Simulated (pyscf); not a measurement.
**Four-centre exchange: H₂N–B(NH₂)–NH₂ (SMILES NB(N)N) + H₂ (SMILES [H][H]) -> H₂N–BH–NH₂ (SMILES NBN) + NH₃ (SMILES N)**

Gas phase, singlet surface, charge 0. Bonds broken: B1–N2, H11–H12. Bonds formed: B1–H11, N2–H12. Structures and frequencies: ωB97X-D3(BJ)/def2-SVP in PySCF.

Transition state (Å):

```xyz
12

B     -0.7801     0.1631     0.2315
N      0.0809     1.3824     0.7985
N     -0.0012    -0.7677    -0.5842
N     -2.1187     0.5529    -0.2093
H      1.0395     1.4131     0.4549
H     -0.3689     2.2917     0.7053
H      0.8445    -1.1379    -0.1621
H     -0.5250    -1.5434    -0.9785
H     -2.6825     1.0657     0.4611
H     -2.6856    -0.1972    -0.5933
H     -0.8443    -0.3583     1.7054
H     -0.2630     0.5772     1.6910
```

One imaginary mode, 1572i cm⁻¹; descent along it reached the two sides named, in the forms told below.

```csv
bond,change,reactant side (Å),saddle,product side
B1–N2,breaks,1.443,1.597,1.795
H11–H12,breaks,0.763,1.102,2.495
B1–H11,forms,4.1,1.565,1.236
N2–H12,forms,2.574,1.250,1.019
```

Electronic energies relative to the separated reactants (eV):

```tsv
level	barrier	reaction energy	reverse barrier
ωB97X-D3(BJ)/def2-TZVP	2.36	+0.45	1.92
PBE/def2-TZVP	2.08	+0.38	1.70
r²SCAN/def2-TZVP	2.23	+0.47	1.75
B3LYP-D3(BJ)/def2-TZVP	2.37	+0.44	1.93
PBE0-D3(BJ)/def2-TZVP	2.17	+0.43	1.74
M06-2X/def2-TZVP	2.44	+0.54	1.90
ωB97M-D3(BJ)/def2-TZVP	2.32	+0.44	1.88
HF/def2-TZVP	3.08	+0.36	2.71
```

With ωB97M-D3(BJ)/def2-TZVP energies and thermal terms (ideal gas, 1 atm, RRHO with modes under 100 cm⁻¹ raised to 100, one conformer, R ln 2 for chiral ones without a mode under 150 cm⁻¹), in eV:

| T (K) | ΔH‡ | ΔG‡ | ΔH | ΔG |
|---|---|---|---|---|
| 298 | 2.37 | 2.80 | +0.61 | +0.60 |
| 600 | 2.31 | 3.26 | +0.54 | +0.62 |
| 900 | 2.29 | 3.75 | +0.48 | +0.68 |
| 1200 | 2.29 | 4.23 | +0.44 | +0.75 |

On the product side the descent ends in an adduct with a B–N contact, 0.32 eV over the separated species and 1.60 eV under the saddle at ωB97X-D3(BJ)/def2-TZVP. What is counted as broken (B–N) persists as a longer contact in the product adduct; parting that adduct is a step of its own. At the saddle there is also a short B–H contact that neither side keeps. One saddle was located; it need not be the lowest between these sides.
